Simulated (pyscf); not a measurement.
Single points on ωB97X-D3(BJ)/def2-SVP structures (PySCF, gas phase).

SMILES: C[O][Hf](=[O])[OH]
```xyz
9

C     -1.8049    -0.5451    -0.3329
O     -0.4345    -0.6268    -0.0741
Hf     1.3995    -0.7595    -0.7438
O      1.4465    -0.5207    -2.4964
O      2.4353    -2.3362    -0.1812
H     -2.0040    -0.2961    -1.3915
H     -2.3043    -1.5038    -0.1049
H     -2.2705     0.2338     0.2971
H      2.9269    -3.0739    -0.5483
```
Charge 0, spin multiplicity 1.

Task: How much does it cost (ΔH, 298 K, ωB97M-D3(BJ)/def2-TZVP) to split H₃C–O–Hf(=O)–OH (SMILES C[O][Hf](=[O])[OH]) at its Hf–O bond into H₃C–O• + [O=Hf–OH]•?

Result: Hf–O to H₃C–O• + [O=Hf–OH]•: 104.1 kcal/mol. The 7 functionals that were run give +98.3 (PBE) to +106.6 kcal/mol (ωB97X-D3(BJ)/def2-TZVP). The radicals are drawn with the spin at the cut bond; how far it spreads was not checked. H₃C–O• lies 7.0 kcal/mol over its isomer •H₂C–OH (electronic energy, ωB97M-D3(BJ)/def2-TZVP). Other isomers of [O=Hf–OH]• were not searched in full and may lie lower. Open-shell species with a d-block atom are single-reference here; other states, and whether the spin sits on metal or ligand, were not checked. Elements past Kr carry the def2 core potentials, without spin-orbit coupling.
